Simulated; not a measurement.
## C4H7NO, SMILES C/C=C/C(N)=O: a comparison of dispersion corrections

Program: the DFT code, driven from Python.

`disp.py`
```python
"""Dispersion corrections for C4H7NO."""

import logging
import sys

import dft as az
from rdkit import Chem
from rdkit.Chem import AllChem

logging.basicConfig(stream=sys.stdout, format="%(name)s: %(message)s")
logger = logging.getLogger("calc")
logger.setLevel(logging.INFO)

BASIS = "def2-SVP"

# a force-field geometry from the SMILES
rd = Chem.AddHs(Chem.MolFromSmiles("C/C=C/C(N)=O"))
AllChem.EmbedMolecule(rd, randomSeed=734)
AllChem.UFFOptimizeMolecule(rd)
geometry = az.Crystal.molecule()
for atom, xyz in zip(rd.GetAtoms(), rd.GetConformer().GetPositions()):
    geometry = geometry.atom(atom.GetSymbol(), xyz.round(5).tolist())

base = geometry.calculation().basis(gaussian=BASIS)
for name in ["blyp", "pbe"]:
    for correction in ("d3bj", "d4"):
        report = base.functional(name, dispersion=correction).run(threads=1, backend="cpu").report
        logger.info(f"{name:8s} {correction:5s} total {report['free_energy_ev']:.5f} eV, of which dispersion {1000 * report['dispersion']['energy']['ev']:.2f} meV")
```

`python disp.py` gives:
```text
calc: blyp     d3bj  total -7790.76769 eV, of which dispersion -527.89 meV
calc: blyp     d4    total -7790.77283 eV, of which dispersion -533.03 meV
calc: pbe      d3bj  total -7783.98712 eV, of which dispersion -255.20 meV
calc: pbe      d4    total -7783.96936 eV, of which dispersion -237.44 meV
```

Caveats:
- The settings weren't tested for convergence.
- The geometry is a force-field or estimated start, not a minimum of this method, and the basis set is short of its limit. D4 holds the three-body term, and d3bj doesn't.
- Wall time of the script: 14 s on 1 thread of Arm Neoverse V1 (shared host), peak memory 0.27 GiB.
